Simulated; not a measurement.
A run for the program: R-CCSD(T)/aug-cc-pVDZ on CHN (SMILES C#N) with ghost functions, monomers drawn apart or pushed together.

Input:
```yaml
crystal:
  periodic: [false, false, false]
  atoms:
    - {symbol: C, position_ang: [0.03862798, 0.35931956, 3.92263143]}
    - {symbol: N, position_ang: [0.09558614, 0.02242053, 5.01751859]}
    - {symbol: H, position_ang: [-0.00670440, 0.65873510, 2.88974547]}
basis:
  gaussian:
    orbitals: aug-cc-pVDZ
    ghost_atoms:
      - {symbol: C, position_ang: [0.57428485, -0.03367136, -0.12531742]}
      - {symbol: O, position_ang: [0.11132534, 0.85422590, 0.54078770]}
      - {symbol: H, position_ang: [0.63669254, 0.04195598, -1.22500207]}
      - {symbol: H, position_ang: [0.95877273, -0.96557360, 0.32760849]}
magnetization: {spin_polarized: false}
correlation: {method: ccsd_t, electrons: outside_noble_gas}
scf: {lower_state_search: off}
```

**Question.** What total energy does the run end on?

**Answer.** -93.2033 hartree (reference determinant -92.8881, T1 diagnostic 0.014).
